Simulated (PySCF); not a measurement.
**Core binding energy against partial charge**

Compound: C4H4O2.
Bonds: C1–C2 (double), C2–C3, C3–C4, C4–O5 (double), C4–O6, C2–O6. Hydrogens: H7, H8 on C1; H9, H10 on C3.

Binding energies: delta-SCF UKS SCAN, pcX-2 on the ionised atom, pcseg-1 elsewhere, spin-free X2C in PySCF 2.14.0. Charges: PBE0/pcSseg-1 ground-state density, for the ionised atom.

| atom | environment | C 1s (eV) | Mulliken (e) | IAO (e) | Hirshfeld (e) | ESP (e) |
| --- | --- | --- | --- | --- | --- | --- |
| C1 | terminal =CH2 carbon | 290.65 | -0.140 | -0.378 | -0.130 | -0.802 |
| C3 | sp3 carbon next to a carbonyl | 292.10 | -0.299 | -0.362 | -0.072 | -0.618 |
| C2 | vinylic carbon bearing oxygen | 292.83 | +0.057 | +0.206 | +0.070 | +0.535 |
| C4 | ester carbonyl carbon | 294.95 | +0.447 | +0.543 | +0.216 | +0.752 |

How well does each charge scheme correlate with the binding energies over these sites?

Hirshfeld: r = 0.97, slope 11.3 eV per e; IAO: r = 0.92, slope 3.7 eV per e; ESP: r = 0.89, slope 2.0 eV per e; Mulliken: r = 0.86, slope 4.8 eV per e. Hirshfeld charges have the highest r, on only 4 points.

The point-charge model writes a binding energy as kq + V + constant, with V the potential of the other atoms' charges at the site. What does it give with the IAO charges?

V = Σ 14.40 eV Å × q/r over all other atoms: +5.60 eV at C1, +6.91 eV at C3, -4.10 eV at C2, -8.10 eV at C4. Fitting binding energy − V to q gives k = 19.8 eV per e and leaves an rms residual of 0.21 eV, against 0.59 eV for the fit on q alone. The model has no term for differences in relaxation between sites.

Spin contamination (⟨S²⟩ against 0.75 for a pure doublet) is marked for C 1s of C4 (0.85), which makes this value less certain. Geometry: PBE0-D3(BJ)/def2-SVP; no solvent, vibrations or thermal averaging.

Of two timed runs behind this (inputs of 10 atoms), the shorter took 8.9 s of wall time and the longer 40 s, on one thread (processor not recorded). Of these: PBE0/pcSseg-1 NMR shielding, 8.9 s.
